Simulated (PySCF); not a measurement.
Structure problem from calculated spectra and properties.

Formula: C5H12O.

| Property | Result |
| --- | --- |
| Triplet | lowest triplet excitation (Tamm–Dancoff): 6.82 eV [TDA PBE0/def2-SVPD] |
| UV, strongest line | among the 6 lowest singlet transitions: S3 at 7.67 eV (162 nm, f = 0.030) [TDDFT PBE0/def2-SVPD] |
| Rotational structure | rotational constants A, B, C: 4.571, 2.622, 1.834 GHz [GFN2-xTB] |
| UV, first state | lowest singlet excitation: 6.95 eV (178 nm, f = 0.007) [TDDFT PBE0/def2-SVPD] |
| 13C NMR | chemical shifts (computed TMS as zero) by class: 83.3 (1 C), 59.0 (1 C), 35.6 (1 C), 19.9 (1 C), 13.8 (1 C) ppm [GIAO PBE0/pcSseg-1] |
| Polarisability | 68.0 au [PBE0/def2-SVPD] |

Electronic properties: PySCF, gas phase, density fitting. Levels stand in brackets. The structure is a single GFN2-xTB conformer in the gas phase; no vibrational or solvent corrections. NMR classes are plain means over equivalent atoms (diastereotopic ones count apart unless rotation or inversion swaps them), as if these changed places fast.

Problem. What is the compound? Reason from the data.

Solution. Numbering: `[CH3:1][CH2:2][C@H:3]([CH3:4])[O:5][CH3:6]`. Its formula, C5H12O, gives 0 degrees of unsaturation, so no ring and no π bond. 5 carbons fall into 5 classes; from least to most shielded: sp3 carbon bound to oxygen [C3] (83.3 ppm), methoxy carbon [C6] (59.0 ppm), chain CH2 carbon [C2] (35.6 ppm), methyl carbon [C4] (19.9 ppm), methyl carbon [C1] (13.8 ppm). The optimised geometry has point group C1 and is an asymmetric top. Structure: `CC[C@H](C)OC` (sec-butyl methyl ether). Computed isomers that give other values at the same levels: `CCCCOC` (13C chemical shifts (computed TMS as zero) by class: 76.2 (1 C), 57.7 (1 C), 32.9 (1 C), 23.7 (1 C), 17.0 (1 C) ppm); `CCOC(C)C` (13C chemical shifts (computed TMS as zero) by class: 76.7 (1 C), 68.3 (1 C), 24.1 (2 C), 18.5 (1 C) ppm); `CCC[C@@H](C)O` (13C chemical shifts (computed TMS as zero) by class: 72.8 (1 C), 45.3 (1 C), 28.7 (1 C), 25.2 (1 C), 17.1 (1 C) ppm). The assignments are read from this structure; whether some other isomer fits the data as well wasn't checked. The mirror image fits equally.

Shape of the structure used: `[CH3:1][CH2:2][C@H:3]([CH3:4])[O:5][CH3:6]`: C1–C2–C3–C4 -170°, C2–C3–O5–C6 -160°.

Wall times with 18 atoms in the input: PBE0/pcSseg-1 NMR shielding (4 runs), 21 to 42 s each; TDDFT PBE0/def2-SVPD, 37 s. They ran on one thread of Arm Neoverse V1 or Intel Xeon Platinum 8259CL (where recorded). The times give a sense of scale, and aren't a controlled comparison. Some hosts were shared with other jobs.
